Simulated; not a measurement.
Anti-La2O3-type Mg3Sb2 was calculated with r²SCAN0 (PAW).

Numerical settings: plane-wave cutoff 520 eV, 6×6×4 k mesh (along the axes of the cell as run), Fermi–Dirac smearing 0.01 eV, scalar-relativistic PAW data made under PBE.

Cell (measured lattice):

```
CELL_PARAMETERS angstrom
      4.56187     0.00000     0.00000
     -2.28093     3.95070     0.00000
      0.00000     0.00000     7.22944
ATOMIC_POSITIONS crystal
  Mg 0.00000 0.00000 0.00000
  Mg 0.33333 0.66667 0.63244
  Mg 0.66667 0.33333 0.36756
  Sb 0.33333 0.66667 0.22491
  Sb 0.66667 0.33333 0.77509
```

Task: Estimate the band gap and smallest direct gap on the k points sampled that the calculation returns.

Result: 
- band gap: 1.47 eV
- smallest direct gap on the k points sampled: 2.73 eV

Note: cell and atoms aren't relaxed at this level (largest force component 0.24 eV/Å, pressure -0.5 GPa).

Spin–orbit coupling is not included; with these elements it can move the gap by several tenths of an eV or more.

Computed values are for the static lattice.

It cost roughly 4 core-minutes of CPU time.

The program is an electronic-structure code.
